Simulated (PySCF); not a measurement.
# PHF2 (difluorophosphine): CCSD(T)/STO-6G

What is the vertical singlet–triplet gap of PHF2 (difluorophosphine) at CCSD(T)/STO-6G? The job is set up through a Python script.

Program for the calculation: PySCF 2.14.0.

12 further runs of the same task are left out: 6 that didn't finish, 6 set aside as unsound or not needed.

**1. The structure to begin with**

PHF2: 4 atoms, total charge 0, spin state singlet. SMILES: `FPF`. The shape is that of a GFN2-xTB optimisation.

Bond lengths: F1–P2 1.617 Å, P2–F3 1.617 Å, P2–H4 1.418 Å. Angles: F1–P2–F3 94.7°, F1–P2–H4 92.6°, F3–P2–H4 92.6°.

**2. The energy at CCSD(T)/STO-6G**

Input file input.xyz:

```xyz
4
F2HP
F      1.200700     0.603880    -0.244050
P     -0.020800    -0.433020    -0.460000
F     -1.177160     0.665480    -0.195640
H     -0.002740    -0.836340     0.899690
```

Input file calc.py:

```python
from pyscf import gto, cc

molecule = gto.M(
    atom='input.xyz',
    charge=0,
    verbose=4,
    basis='sto-6g',
    max_memory=1860,
    spin=0,
)

mf = molecule.RHF()
mf.conv_tol = 1e-10
mf.kernel()
if not mf.converged:
    mf = mf.newton().run(mf.mo_coeff, mf.mo_occ)

mycc = cc.CCSD(mf, frozen=7)
mycc.kernel()
e_t = mycc.ccsd_t()
etot = mycc.e_tot + e_t
print('E(%s) = %.9f' % ('CCSD(T)', etot))
```

The run is started by

```bash
OMP_NUM_THREADS=1 python calc.py
```

The program printed:

```text
PySCF version 2.14.0

[INPUT] num. atoms = 4
[INPUT] num. electrons = 34
[INPUT] charge = 0
[INPUT] spin (= nelec alpha-beta = 2S) = 0
[INPUT] symmetry False subgroup None
[INPUT] Mole.unit = angstrom
[INPUT] Symbol           X                Y                Z      unit          X                Y                Z       unit  Magmom
[INPUT]  1 F      1.200700000000   0.603880000000  -0.244050000000 AA    2.268994157765   1.141167812102  -0.461187660700 Bohr   0.0
[INPUT]  2 P     -0.020800000000  -0.433020000000  -0.460000000000 AA   -0.039306303391  -0.818289206459  -0.869274017300 Bohr   0.0
[INPUT]  3 F     -1.177160000000   0.665480000000  -0.195640000000 AA   -2.224510004793   1.257574941376  -0.369706019010 Bohr   0.0
[INPUT]  4 H     -0.002740000000  -0.836340000000   0.899690000000 AA   -0.005177849581  -1.580453547019   1.700167697010 Bohr   0.0

nuclear repulsion = 116.320293563671
number of shells = 12
number of NR pGTOs = 120
number of NR cGTOs = 20
basis = sto-6g
ecp = {}

******** <class 'pyscf.scf.hf.RHF'> ********
method = RHF
initial guess = minao
damping factor = 0
level_shift factor = 0
DIIS = <class 'pyscf.scf.diis.CDIIS'>
diis_start_cycle = 1
diis_space = 8
diis_damp = 0
SCF conv_tol = 1e-10
SCF conv_tol_grad = None
SCF max_cycles = 50
direct_scf = True
direct_scf_tol = 1e-13
Set gradient conv threshold to 1e-05
Initial guess from minao.
init E= -537.906729576028
  HOMO = -0.277841107737344  LUMO = 0.169877106816369  gap/eV = 12.18303
cycle= 1 E= -537.929921924715  delta_E= -0.0232  |g|= 0.414  |ddm|= 2.45
  HOMO = -0.286171245461446  LUMO = 0.358984079416661  gap/eV = 17.55557
cycle= 2 E= -538.023522629942  delta_E= -0.0936  |g|= 0.0884  |ddm|= 0.912
  HOMO = -0.308631839196488  LUMO = 0.393222931527523  gap/eV = 19.09844
cycle= 3 E= -538.027334784362  delta_E= -0.00381  |g|= 0.0274  |ddm|= 0.148
  HOMO = -0.311370156055572  LUMO = 0.395718192434925  gap/eV = 19.24085
cycle= 4 E= -538.028017051908  delta_E= -0.000682  |g|= 0.00342  |ddm|= 0.0956
  HOMO = -0.310595577711937  LUMO = 0.39605188745097  gap/eV = 19.22886
cycle= 5 E= -538.028027552663  delta_E= -1.05e-05  |g|= 0.000495  |ddm|= 0.0115
  HOMO = -0.310625460277376  LUMO = 0.396167459142582  gap/eV = 19.23281
cycle= 6 E= -538.028027759013  delta_E= -2.06e-07  |g|= 0.000123  |ddm|= 0.0015
  HOMO = -0.310612476344617  LUMO = 0.396128591484937  gap/eV = 19.23140
cycle= 7 E= -538.028027774687  delta_E= -1.57e-08  |g|= 2.98e-05  |ddm|= 0.000448
  HOMO = -0.310614622645543  LUMO = 0.396140404312994  gap/eV = 19.23178
cycle= 8 E= -538.028027775613  delta_E= -9.26e-10  |g|= 4.92e-06  |ddm|= 0.000116
  HOMO = -0.310613650761409  LUMO = 0.396138465616653  gap/eV = 19.23170
cycle= 9 E= -538.028027775634  delta_E= -2.09e-11  |g|= 5.92e-07  |ddm|= 1.81e-05
  HOMO = -0.310613871142326  LUMO = 0.396138470566368  gap/eV = 19.23171
Extra cycle  E= -538.028027775634  delta_E= 2.27e-13  |g|= 2.45e-07  |ddm|= 1.4e-06
converged SCF energy = -538.028027775634

******** <class 'pyscf.cc.ccsd.CCSD'> ********
CC2 = 0
CCSD nocc = 10, nmo = 13
frozen orbitals 7
max_cycle = 50
direct = 0
conv_tol = 1e-07
conv_tol_normt = 1e-05
diis_space = 6
diis_start_cycle = 0
diis_start_energy_diff = 1e+09
Init t2, MP2 energy = -538.092521987832  E_corr(MP2) -0.0644942121983495
Init E_corr(CCSD) = -0.0644942121983834
cycle = 1  E_corr(CCSD) = -0.0777475146949125  dE = -0.0132533025  norm(t1,t2) = 0.0499223
cycle = 2  E_corr(CCSD) = -0.0839253909834049  dE = -0.00617787629  norm(t1,t2) = 0.0186621
cycle = 3  E_corr(CCSD) = -0.0862865984471301  dE = -0.00236120746  norm(t1,t2) = 0.00833162
cycle = 4  E_corr(CCSD) = -0.0871780027749205  dE = -0.000891404328  norm(t1,t2) = 0.00293035
cycle = 5  E_corr(CCSD) = -0.0871233687573702  dE = 5.46340176e-05  norm(t1,t2) = 0.000805721
cycle = 6  E_corr(CCSD) = -0.0871297528599334  dE = -6.38410256e-06  norm(t1,t2) = 0.000160099
cycle = 7  E_corr(CCSD) = -0.0871303823597161  dE = -6.29499783e-07  norm(t1,t2) = 6.8844e-05
cycle = 8  E_corr(CCSD) = -0.0871294991659591  dE = 8.83193757e-07  norm(t1,t2) = 2.03343e-05
cycle = 9  E_corr(CCSD) = -0.0871292096120863  dE = 2.89553873e-07  norm(t1,t2) = 8.66159e-06
cycle = 10  E_corr(CCSD) = -0.0871293038547974  dE = -9.42427111e-08  norm(t1,t2) = 1.97793e-06
CCSD converged
E(CCSD) = -538.1151570794888  E_corr = -0.08712930385479745
CCSD(T) correction = -0.00265495186341913
E(CCSD(T)) = -538.117812031
```

Run time: 0.82 s. Hardware: 1 thread of Arm Neoverse V2, shared host; peak memory 0.12 GiB.

**3. The triplet, same level**

Input file run.py:

```python
from pyscf import gto, cc

mol = gto.M(
    atom='''
F      2.268994     1.141168    -0.461188
P     -0.039306    -0.818289    -0.869274
F     -2.224510     1.257575    -0.369706
H     -0.005178    -1.580454     1.700168
''',
    spin=2,
    basis='sto-6g',
    verbose=3,
    unit='bohr',
    max_memory=1860,
)

hf = mol.UHF()
hf.conv_tol = 1e-10
hf.kernel()
if not hf.converged:
    hf = hf.newton().run(hf.mo_coeff, hf.mo_occ)

mycc = cc.CCSD(hf, frozen=7)
mycc.kernel()
e_t = mycc.ccsd_t()
energy = mycc.e_tot + e_t
print('E = %.10f Eh' % energy)
```

The run is started by

```bash
OMP_NUM_THREADS=1 python run.py
```

The program printed:

```text
WARN: HOMO 0.169877163005911 >= LUMO -0.277841062670597

converged SCF energy = -537.745647990754  <S^2> = 2.0235957  2S+1 = 3.0156894
E(UCCSD) = -537.834805517978  E_corr = -0.08915752722418047
UCCSD(T) correction = -0.00633486988999199
E = -537.8411403879 Eh
```

Wall time 1 s (1 thread of Arm Neoverse V2, shared host); peak memory 0.12 GiB.

**4. Summary of results**

Level: CCSD(T)/STO-6G, 7 core orbitals frozen.

| quantity | value |
| --- | --- |
| singlet: total energy | -538.11781 Eh |
| singlet: dipole moment (Hartree–Fock density) | 1.45 D |
| singlet: HOMO energy (Hartree–Fock orbitals) | -8.45 eV |
| singlet: LUMO energy (Hartree–Fock orbitals) | 10.78 eV |
| singlet: HOMO–LUMO gap (Hartree–Fock orbitals) | 19.23 eV |
| singlet: correlation energy (7 core orbitals frozen) | -89.8 mEh |
| singlet: (T) correction | -2.65 mEh |
| singlet: T1 diagnostic | 0.011 |
| triplet: total energy | -537.84114 Eh |
| triplet: dipole moment (Hartree–Fock density) | 1.84 D |
| triplet: HOMO energy (Hartree–Fock orbitals) (highest over α and β) | -0.84 eV |
| triplet: LUMO energy (Hartree–Fock orbitals) (lowest over α and β) | 3.15 eV |
| triplet: correlation energy (7 core orbitals frozen) | -95.5 mEh |
| triplet: (T) correction | -6.33 mEh |
| triplet: ⟨S²⟩ of the reference determinant | 2.024 |
| triplet: T1 diagnostic | 0.031 |
| vertical energy of the triplet above the singlet | 7.529 eV |

In words: At this shape the triplet lies 7.53 eV (174 kcal/mol) above the singlet. In a minimal basis such a difference can be off by several eV, whatever the method. Mulliken charges (singlet) of the mean-field density run from -0.30 on F1 to +0.75 on P2. The triples (singlet) make up 3.0 % of the correlation energy. Mulliken charges (triplet) of the mean-field density run from -0.27 on F1 to +0.64 on P2. The triples (triplet) make up 6.6 % of the correlation energy.
